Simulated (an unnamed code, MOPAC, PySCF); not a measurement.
Noncovalent pair: CH4 (SMILES C) (first 5 atoms) with CH4 (SMILES C); geometry from B3LYP-D3(BJ)/def2-TZVP, rigid monomers moved along the line of their centres of mass till C1···C6 is 4.23 Å.
(charge 0, multiplicity 1):
```xyz
10

C      0.0422    -0.1121     0.0652
H     -0.0644    -1.0933     0.5255
H      0.0789    -0.2194    -1.0181
H     -0.8074     0.5108     0.3411
H      0.9616     0.3540     0.4163
C     -0.0549     0.1457     4.2853
H     -0.2711     1.1091     3.8260
H     -0.8061    -0.5792     3.9753
H      0.9293    -0.1943     3.9661
H     -0.0714     0.2466     5.3696
```

Interaction energies are E(AB) − E(A) − E(B) at the monomers' geometry in the complex; basis-set methods are counterpoise corrected. Rows marked so take none.

Correlated levels freeze the cores. CBS(a, b) extrapolates the correlation energy as X⁻³ and adds the Hartree–Fock energy of set b. Rows in 6-31G* carry no dispersion term and start afresh at each structure (6-31G* with six Cartesian d functions). The state that PM3 reach isn't checked.

Run with the unnamed code; MOPAC for PM3 (differences of heats of formation); PySCF for 6-31G* rows, the dispersion terms.

The comparison value is -14.4 meV (MP2/CBS(aug-cc-pVDZ, aug-cc-pVTZ) + ΔCCSD(T)/aug-cc-pVDZ). It is a level with limits of its own, not the exact answer.

**Question.** Order these levels by how close they come to the comparison value for the interaction energy, closest first: r2SCAN-D4/def2-TZVPPD, PM3, BP86/6-31G* (no counterpoise). Give each level's value less the comparison value.

**Answer.** r2SCAN-D4/def2-TZVPPD (-0.1 meV), PM3 (9.9 meV), BP86/6-31G* (no counterpoise) (26.3 meV)
